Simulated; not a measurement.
# Nudged elastic band run: BH$_{6}$N

Input:

```yaml
crystal:
  periodic: [false, false, false]
  atoms:
    - { symbol: B, position_ang: [0.113097, -0.892678, 0.248448] }
    - { symbol: "N", position_ang: [0.027059, -0.213335, 1.460233] }
    - { symbol: H, position_ang: [-0.845902, -0.055809, 1.951303] }
    - { symbol: H, position_ang: [0.832594, 0.16181, 1.948527] }
    - { symbol: H, position_ang: [1.19849, -1.044445, -0.261942] }
    - { symbol: H, position_ang: [-0.899446, -1.315968, -0.258638] }
    - { symbol: H, position_ang: [-0.430686, 3.329706, 1.218115] }
    - { symbol: H, position_ang: [-0.335006, 2.586218, 1.094352] }
basis:
  gaussian: { orbitals: def2-SVP }
hamiltonian:
  xc: r2scan
neb:
  order_check: false
  images: 7
  f_tol: 0.03
  max_iterations: 60
  final_atoms:
    - { symbol: B, position_ang: [0.07372885, 0.22599983, 0.09636034] }
    - { symbol: "N", position_ang: [-0.15324396, 0.40853313, 1.71491262] }
    - { symbol: H, position_ang: [-0.44578591, -0.46795956, 2.15150029] }
    - { symbol: H, position_ang: [0.7048932, 0.71145662, 2.17996123] }
    - { symbol: H, position_ang: [0.96185108, -0.60882676, -0.01083468] }
    - { symbol: H, position_ang: [-1.00529059, -0.15404477, -0.33765623] }
    - { symbol: H, position_ang: [0.39714066, 1.33439463, -0.30854527] }
    - { symbol: H, position_ang: [-0.87309334, 1.10594589, 1.91469971] }
  initial_path:
    images:
      - { positions_ang: [[0.113097, -0.892678, 0.248448], [0.027059, -0.213335, 1.460233], [-0.845902, -0.055809, 1.951303], [0.832594, 0.16181, 1.948527], [1.19849, -1.044445, -0.261942], [-0.899446, -1.315968, -0.258638], [-0.430686, 3.329706, 1.218115], [-0.335006, 2.586218, 1.094352]] }
      - { positions_ang: [[0.090737, -0.71905972, 0.21034935], [0.0134349, -0.10359275, 1.58204269], [-0.86427371, -0.02251696, 2.08865414], [0.8334477, 0.27394908, 2.06817837], [1.1663119, -0.86546765, -0.31041979], [-0.9222001, -1.0703088, -0.32188166], [-0.36552117, 2.8154137, 0.97262225], [-0.29173652, 2.24708211, 1.11085265]] }
      - { positions_ang: [[0.068377, -0.54544145, 0.17225069], [-0.00018919, 0.00614949, 1.70385237], [-0.88264542, 0.01077507, 2.22600528], [0.8343014, 0.38608815, 2.18782975], [1.1341338, -0.6864903, -0.35889758], [-0.9449542, -0.82464959, -0.38512532], [-0.30035634, 2.3011214, 0.7271295], [-0.24846704, 1.90794622, 1.12735331]] }
      - { positions_ang: [[0.04601699, -0.37182317, 0.13415204], [-0.01381329, 0.11589174, 1.82566206], [-0.90101713, 0.04406711, 2.36335642], [0.83515509, 0.49822723, 2.30748112], [1.1019557, -0.50751295, -0.40737537], [-0.9677083, -0.57899039, -0.44836898], [-0.23519151, 1.7868291, 0.48163674], [-0.20519756, 1.56881033, 1.14385396]] }
      - { positions_ang: [[0.02365699, -0.1982049, 0.09605338], [-0.02743738, 0.22563399, 1.94747175], [-0.91938884, 0.07735915, 2.50070756], [0.83600879, 0.61036631, 2.4271325], [1.0697776, -0.3285356, -0.45585316], [-0.9904624, -0.33333119, -0.51161263], [-0.17002668, 1.2725368, 0.23614399], [-0.16192809, 1.22967444, 1.16035462]] }
      - { positions_ang: [[0.03617496, -0.09215372, 0.09613012], [-0.05888902, 0.27135877, 1.88933196], [-0.8009881, -0.05897053, 2.41340574], [0.80322989, 0.63563889, 2.36533968], [1.04279597, -0.39860839, -0.34459854], [-0.99416945, -0.28850958, -0.46812353], [-0.02823485, 1.28800126, 0.09997168], [-0.3397194, 1.1987423, 1.34894089]] }
      - { positions_ang: [[0.04869292, 0.01389747, 0.09620686], [-0.09034067, 0.31708356, 1.83119218], [-0.68258737, -0.19530021, 2.32610393], [0.770451, 0.66091146, 2.30354687], [1.01581434, -0.46868118, -0.23334392], [-0.9978765, -0.24368798, -0.42463443], [0.11355699, 1.30346572, -0.03620064], [-0.51751071, 1.16781016, 1.53752716]] }
      - { positions_ang: [[0.06121089, 0.11994865, 0.0962836], [-0.12179231, 0.36280834, 1.7730524], [-0.56418664, -0.33162989, 2.23880211], [0.7376721, 0.68618404, 2.24175405], [0.98883271, -0.53875397, -0.1220893], [-1.00158354, -0.19886638, -0.38114533], [0.25534882, 1.31893017, -0.17237296], [-0.69530203, 1.13687803, 1.72611343]] }
      - { positions_ang: [[0.07372885, 0.22599983, 0.09636034], [-0.15324396, 0.40853313, 1.71491262], [-0.44578591, -0.46795956, 2.15150029], [0.7048932, 0.71145662, 2.17996123], [0.96185108, -0.60882676, -0.01083468], [-1.00529059, -0.15404477, -0.33765623], [0.39714066, 1.33439463, -0.30854527], [-0.87309334, 1.10594589, 1.91469971]] }
```

Run as:

```bash
$ dft run input.yaml --threads 1 --pin off --max-ram 2048MiB --backend cpu --events-out ev --progress --plain --runs-dir out
```

Output, in part (warnings, iteration lines, the closing report on the highest movable image, with atoms numbered from 0):

```
NEB end point (image 0): max|allowed force component| = 2.552e-2 eV/Å (the criterion of neb.relax_end_points is 1.000e-2)
NEB end point (image 8): max|allowed force component| = 3.385e-3 eV/Å (the criterion of neb.relax_end_points is 1.000e-2)
NEB iter   1: max|band force component| = 1.124e1 eV/Å  barrier→ = 3.2708 eV  barrier← = 3.3586 eV  Δτ_max = 0.2000 Å  (210 SCF iters)
NEB iter   2: max|band force component| = 3.146e0 eV/Å  barrier→ = 2.2150 eV  barrier← = 2.3029 eV  Δτ_max = 0.2000 Å  (181 SCF iters)
NEB iter   3: max|band force component| = 9.468e0 eV/Å  barrier→ = 2.0816 eV  barrier← = 2.1694 eV  Δτ_max = 0.1005 Å  (194 SCF iters)
NEB iter   4: max|band force component| = 2.205e0 eV/Å  barrier→ = 1.8056 eV  barrier← = 1.8934 eV  Δτ_max = 0.2000 Å  (184 SCF iters)
NEB iter   5: max|band force component| = 2.325e0 eV/Å  barrier→ = 1.2587 eV  barrier← = 1.3465 eV  Δτ_max = 0.1863 Å  (185 SCF iters)
NEB iter   6: max|band force component| = 1.411e0 eV/Å  barrier→ = 1.5670 eV  barrier← = 1.6548 eV  Δτ_max = 0.1315 Å  (188 SCF iters)
NEB iter   7: max|band force component| = 1.509e0 eV/Å  barrier→ = 1.6655 eV  barrier← = 1.7533 eV  Δτ_max = 0.0656 Å  (182 SCF iters)
NEB iter   8: max|band force component| = 8.998e-1 eV/Å  barrier→ = 1.5533 eV  barrier← = 1.6412 eV  Δτ_max = 0.1309 Å  (181 SCF iters)
NEB iter   9: max|band force component| = 7.451e-1 eV/Å  barrier→ = 1.5315 eV  barrier← = 1.6194 eV  Δτ_max = 0.1322 Å  (185 SCF iters)
NEB iter  10: max|band force component| = 8.798e-1 eV/Å  barrier→ = 1.4611 eV  barrier← = 1.5489 eV  Δτ_max = 0.0656 Å  (176 SCF iters)
NEB iter  11: max|band force component| = 7.695e-1 eV/Å  barrier→ = 1.3651 eV  barrier← = 1.4529 eV  Δτ_max = 0.0655 Å  (173 SCF iters)
NEB iter  12: max|band force component| = 5.915e-1 eV/Å  barrier→ = 1.2476 eV  barrier← = 1.3354 eV  Δτ_max = 0.0532 Å  (176 SCF iters)
NEB iter  13: max|band force component| = 1.192e0 eV/Å  barrier→ = 1.2271 eV  barrier← = 1.3149 eV  CI = image 5  Δτ_max = 0.0666 Å  (173 SCF iters)
NEB iter  14: max|band force component| = 1.044e0 eV/Å  barrier→ = 1.3722 eV  barrier← = 1.4600 eV  CI = image 5  Δτ_max = 0.1346 Å  (187 SCF iters)
NEB iter  15: max|band force component| = 9.916e-1 eV/Å  barrier→ = 1.5564 eV  barrier← = 1.6443 eV  CI = image 5  Δτ_max = 0.1144 Å  (191 SCF iters)
NEB iter  16: max|band force component| = 3.955e-1 eV/Å  barrier→ = 1.4876 eV  barrier← = 1.5754 eV  CI = image 5  Δτ_max = 0.0630 Å  (186 SCF iters)
NEB iter  17: max|band force component| = 2.311e-1 eV/Å  barrier→ = 1.5008 eV  barrier← = 1.5886 eV  CI = image 5  Δτ_max = 0.0096 Å  (181 SCF iters)
NEB iter  18: max|band force component| = 9.474e-2 eV/Å  barrier→ = 1.4974 eV  barrier← = 1.5852 eV  CI = image 5  Δτ_max = 0.0188 Å  (153 SCF iters)
NEB iter  19: max|band force component| = 5.569e-2 eV/Å  barrier→ = 1.4961 eV  barrier← = 1.5839 eV  CI = image 5  Δτ_max = 0.0207 Å  (157 SCF iters)
NEB iter  20: max|band force component| = 4.440e-2 eV/Å  barrier→ = 1.4950 eV  barrier← = 1.5828 eV  CI = image 5  Δτ_max = 0.0171 Å  (164 SCF iters)
NEB iter  21: max|band force component| = 3.019e-2 eV/Å  barrier→ = 1.4943 eV  barrier← = 1.5822 eV  CI = image 5  Δτ_max = 0.0105 Å  (155 SCF iters)
NEB iter  22: max|band force component| = 1.582e-2 eV/Å  barrier→ = 1.4942 eV  barrier← = 1.5820 eV  CI = image 5  Δτ_max = 0.0000 Å  (319 SCF iters)
Total energy: -2259.41556646 eV, -83.0319905807 hartree
Atom 0 at    -0.000883     0.078372     0.304930 Å, force    -0.006866    -0.004830    -0.003706 eV/Å
Atom 1 at    -0.056410     0.301168     1.860419 Å, force     0.010602     0.004866     0.005983 eV/Å
Atom 2 at    -0.863133    -0.063478     2.354447 Å, force    -0.003406     0.000225    -0.002884 eV/Å
Atom 3 at     0.804166     0.165091     2.378946 Å, force    -0.001748    -0.002284     0.001818 eV/Å
Atom 4 at     1.094294    -0.186603    -0.136796 Å, force     0.002742     0.000460    -0.001774 eV/Å
Atom 5 at    -0.979577    -0.452529    -0.169642 Å, force     0.000804    -0.001227    -0.001557 eV/Å
Atom 6 at    -0.164302     1.393230    -0.091142 Å, force     0.000176    -0.000668     0.002211 eV/Å
Atom 7 at    -0.173956     1.320249     0.899236 Å, force    -0.002303     0.003458    -0.000091 eV/Å
Dipole moment:    -0.019974     0.104075     0.448929 e Å
```

The run converged. A vibrational analysis at the climbing image gives one clearly imaginary mode, 1254i cm⁻¹: a first-order saddle point. The orbitals stay closed-shell, which can raise the energy where a bond breaks towards radicals; this wasn't checked here.

Final band (atoms are numbered from 1 in the order of the input):

```json
{"image": "0", "path coordinate (Å)": "0.00", "energy (kJ/mol)": "0.0", "H7–H8 (Å)": "0.76", "B1–H7 (Å)": "4.37", "N2–H8 (Å)": "2.85"}
{"image": "1", "path coordinate (Å)": "0.80", "energy (kJ/mol)": "0.5", "H7–H8 (Å)": "0.76", "B1–H7 (Å)": "4.00", "N2–H8 (Å)": "2.90"}
{"image": "2", "path coordinate (Å)": "1.59", "energy (kJ/mol)": "1.6", "H7–H8 (Å)": "0.76", "B1–H7 (Å)": "3.57", "N2–H8 (Å)": "2.96"}
{"image": "3", "path coordinate (Å)": "2.39", "energy (kJ/mol)": "6.1", "H7–H8 (Å)": "0.76", "B1–H7 (Å)": "2.85", "N2–H8 (Å)": "2.72"}
{"image": "4", "path coordinate (Å)": "3.18", "energy (kJ/mol)": "40.2", "H7–H8 (Å)": "0.76", "B1–H7 (Å)": "2.09", "N2–H8 (Å)": "2.18"}
{"image": "5", "path coordinate (Å)": "3.98", "energy (kJ/mol)": "144.2", "H7–H8 (Å)": "0.99", "B1–H7 (Å)": "1.38", "N2–H8 (Å)": "1.41"}
{"image": "6", "path coordinate (Å)": "4.71", "energy (kJ/mol)": "31.0", "H7–H8 (Å)": "1.79", "B1–H7 (Å)": "1.24", "N2–H8 (Å)": "1.02"}
{"image": "7", "path coordinate (Å)": "5.44", "energy (kJ/mol)": "-2.0", "H7–H8 (Å)": "2.37", "B1–H7 (Å)": "1.22", "N2–H8 (Å)": "1.02"}
{"image": "8", "path coordinate (Å)": "6.17", "energy (kJ/mol)": "-8.5", "H7–H8 (Å)": "2.57", "B1–H7 (Å)": "1.22", "N2–H8 (Å)": "1.02"}
```

Run time: 4.9 min on 1 thread of Arm Neoverse V1, on a shared host, peak memory 0.11 GiB.
